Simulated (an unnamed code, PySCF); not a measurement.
Noncovalent pair: C2H4 (SMILES C=C) (first 6 atoms) with CH2O (SMILES C=O); geometry from B3LYP-D3(BJ)/def2-TZVP, rigid monomers moved along the line of their centres of mass till C2···C7 is 2.96 Å.
(charge 0, multiplicity 1):
```xyz
10

C     -0.641    -0.470     0.315
C      0.209     0.545     0.246
H     -0.354    -1.423     0.740
H     -1.656    -0.389    -0.057
H     -0.074     1.498    -0.184
H      1.225     0.460     0.613
C     -0.183     0.209     3.160
O      0.710    -0.506     3.525
H     -0.025     1.280     2.933
H     -1.218    -0.159     3.033
```

Monomers are frozen at their geometry in the pair; levels with a basis set take the counterpoise correction. Rows marked so take none.

Frozen-core correlation. CBS(a, b) extrapolates the correlation energy as X⁻³ and adds the Hartree–Fock energy of set b. Rows in 6-31G* carry no dispersion term and start afresh at each structure (6-31G* with six Cartesian d functions).

Programs: unnamed code (Gaussian orbitals); PySCF for 6-31G* rows. Values without a source in brackets are computed.

**Question.** Predict the interaction energy from MP2/CBS(aug-cc-pVDZ, aug-cc-pVTZ) + ΔCCSD(T)/aug-cc-pVDZ.

**Answer.** -39 meV

**Question.** Predict the interaction energy from HF/aug-cc-pVTZ.

**Answer.** 115 meV

**Question.** Estimate the interaction energy that HF/6-31G* (no counterpoise) returns for this input.

**Answer.** 65 meV

The unnamed code is a quantum-chemistry and plane-wave program.
